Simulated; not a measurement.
Input file:

```yaml
crystal:
  periodic: [false, false, false]
  atoms:
    - {symbol: Al, position_ang: [0.000000, 0.000000, 0.751181]}
    - {symbol: Li, position_ang: [0.000000, 0.000000, -3.414819]}
    - {symbol: H, position_ang: [0.000000, 1.307862, 1.703590]}
    - {symbol: H, position_ang: [0.000000, -1.307862, 1.703590]}
basis:
  gaussian: {orbitals: 6-31G}
magnetization: {spin_polarized: true, initial_magnetization: 0}
hamiltonian: {xc: hf}
output: {orbitals: {seedname: orbitals}}
```

```sh
$ dft run in.yaml --threads 1 --pin off --events-out ev --progress --plain --max-ram 2393MiB
```

Q: Roughly how long does this take on 1 thread of AMD EPYC 9B14, shared host, and how much host memory?

A: 0.27 s wall and 0.08 GiB.

```
328 factors; integrals over basis functions are off by at most 1.5e-4 eV
mean field evaluation 1: about -6813.3819 eV, gradient 4.7e0 eV
mean field evaluation 2: about -6813.3994 eV, gradient 4.8e0 eV
mean field evaluation 4: about -6813.9312 eV, gradient 3.9e-1 eV
mean field evaluation 8: about -6813.9360 eV, gradient 6.4e-2 eV
mean field evaluation 16: about -6814.0612 eV, gradient 8.0e-1 eV
mean field evaluation 32: about -6814.3802 eV, gradient 7.6e-3 eV
mean field evaluation 64: about -6813.7842 eV, gradient 4.3e0 eV
mean field evaluation 96: about -6813.9362 eV, gradient 1.9e-2 eV
mean field evaluation 128: about -6800.6700 eV, gradient 1.1e1 eV
mean field -6814.38017122 eV, -250.4238523395 hartree, gradient 6.9e-5 eV, S^2 0.794086; 6 other end points of the search recorded, 0 dependent functions left out
reference -6814.38017122 eV, -250.4238523395 hartree; 9, 9 occupied and 17, 17 virtual orbitals, 328 factors
Total energy: -6814.38017122 eV, -250.4238523395 hartree
```
